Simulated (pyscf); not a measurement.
Single points on ωB97X-D3(BJ)/def2-SVP structures (PySCF, gas phase). MP2 and CC: frozen core, UHF for open shells. ΔMP2 is the change of the MP2 total energy from the triple- to the quadruple-zeta basis.

Problem. For H₃C–O–HfH=O -> O=Hf=O + methane (CH₄), an elimination (singlet surface; H–Hf, C–O broken, C–H formed), PBE/def2-TZVP gives ΔE‡ = 64.1 kcal/mol and ΔE = +21.1 kcal/mol (zero: the reactant's lowest minimum found). In which direction and how far do r²SCAN/def2-TZVP, PBE0-D3(BJ)/def2-TZVP, CCSD(T)/def2-TZVPP + ΔMP2(QZVPP) move these?

Solution. r²SCAN: ΔE‡ = 69.1 kcal/mol, ΔE = +24.1 kcal/mol; PBE0-D3(BJ): ΔE‡ = 74.2 kcal/mol, ΔE = +27.6 kcal/mol; CCSD(T): ΔE‡ = 72.8 kcal/mol, ΔE = +26.4 kcal/mol. PBE's barrier lies under all of them, by 5.0 to 10.1 kcal/mol. Its reaction energy lies under all of them, by 3.0 to 6.5 kcal/mol. Low barriers are usual for a GGA, whose delocalisation error favours stretched bonds. On the product side the descent ends in a bound adduct (not fully relaxed), 15.2 kcal/mol under the separated species and 64.2 kcal/mol under the saddle at ωB97X-D3(BJ)/def2-TZVP. At ωB97X-D3(BJ)/def2-TZVP the barrier from the zero used here is 79.3 kcal/mol. H₃C–O–HfH=O lies 19.7 kcal/mol over its isomer H₃C–Hf(=O)–OH (electronic energy, ωB97M-D3(BJ)/def2-TZVP). This is the saddle that the search found; another between the same sides may lie lower. The CCSD(T) − MP2 part came from the unnamed code, without density fitting, on the same reference. The frozen core leaves the outer d or s,p core shells of the metals and heavy elements correlated in the MP2 and CC values, and def2-TZVPP describes them poorly, which can shift differences by a few kcal/mol. Elements past Kr carry the def2 core potentials, without spin-orbit coupling.
